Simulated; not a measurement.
Input (CCSD(T)/cc-pVTZ):

Input:
```yaml
crystal:
  periodic: [false, false, false]
  atoms:
    - {symbol: S, position_ang: [-0.00000000, -0.00000000, -1.55270816]}
    - {symbol: C, position_ang: [0.00000000, 0.00000000, 0.00000000]}
    - {symbol: S, position_ang: [0.00000000, 0.00000000, 1.55270816]}
basis:
  gaussian:
    orbitals: cc-pVTZ
magnetization: {spin_polarized: false}
correlation: {method: ccsd_t, electrons: outside_noble_gas}
```

Output:

```
Functional definition: HF
integrals: 0.10 GiB planned
578 factors; integrals over basis functions are off by at most 8.6e-4 eV
mean field: 0.23 GiB planned
mean field evaluation 1: about -22665.0289 eV, gradient 1.3e1 eV
mean field evaluation 2: about -22665.5064 eV, gradient 1.4e1 eV
mean field evaluation 4: about -22666.1518 eV, gradient 2.8e0 eV
mean field evaluation 8: about -22666.1824 eV, gradient 1.1e-1 eV
mean field evaluation 16: about -22665.4150 eV, gradient 8.0e0 eV
mean field -22666.18244443 eV, -832.9668411427 hartree, gradient 8.1e-6 eV, S^2 0.000000; 0 other end points of the search recorded, 0 dependent functions left out
11 core orbitals not correlated
reference -22666.18244443 eV, -832.9668411427 hartree; 8, 8 occupied and 79, 79 virtual orbitals, 578 factors
second order -13.44759229 eV of doubles, -0.00000000 eV of singles
coupled cluster: 0.20 GiB planned
cycle   1  -13.17645890 eV  change    2.7e-1 eV  update   1.3e-1
cycle   2  -13.65955865 eV  change   -4.8e-1 eV  update   4.7e-2
cycle   3  -13.77868771 eV  change   -1.2e-1 eV  update   2.0e-2
cycle   4  -13.76558848 eV  change    1.3e-2 eV  update   5.5e-3
cycle   5  -13.76487647 eV  change    7.1e-4 eV  update   2.2e-3
cycle   6  -13.76431317 eV  change    5.6e-4 eV  update   4.2e-4
cycle   7  -13.76417498 eV  change    1.4e-4 eV  update   1.1e-4
cycle   8  -13.76418271 eV  change   -7.7e-6 eV  update   3.0e-5
cycle   9  -13.76418430 eV  change   -1.6e-6 eV  update   8.8e-6
perturbative correction -0.94262913 eV, -0.0346409815 hartree
Total energy: -22680.88925787 eV, -833.5073065676 hartree
```
